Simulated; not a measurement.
Related cells compared by their volume per atom.

Cell A: Fe (bcc, Im-3m), 1 atom in the cell; spin state with PBE: net moment 2.2 μB a cell, k-point mesh 30×30×30 on the run's own vectors.
```yaml
crystal:
  lattice:
    - [-1.41593, 1.41593, 1.41593]
    - [1.41593, -1.41593, 1.41593]
    - [1.41593, 1.41593, -1.41593]
  atoms:
    - { symbol: Fe, position: [0.00000, 0.00000, 0.00000] }
```

Cell B: Fe (diamond, Fd-3m), 2 atoms in the cell; this is a structure built by hand that this text hasn't matched to a measured one; spin state with PBE: no moments, k-point mesh 20×20×20 on the run's own vectors.
```
CELL_PARAMETERS angstrom
      0.00000     2.43770     2.43770
      2.43770     0.00000     2.43770
      2.43770     2.43770     0.00000
ATOMIC_POSITIONS crystal
  Fe 0.50000 0.50000 0.50000
  Fe 0.75000 0.75000 0.75000
```

Computed with an electronic-structure code (plane waves, PAW), the program's default PAW set. Each column's cells are at rest at that level. The structures are the rest points that the relaxations reached, not proven lowest. The meshes named are those of the closing points.

Values (Å³):

| system | PBE | r2SCAN (own geometry) |
|---|---|---|
| A | 11.36 | 11.78 |
| B | 14.49 | 13.93 |

With PBE the value of B exceeds that of A by 3.13 Å³. With r2SCAN (own geometry) the value of B exceeds that of A by 2.15 Å³.

The program is a code for electronic structure.
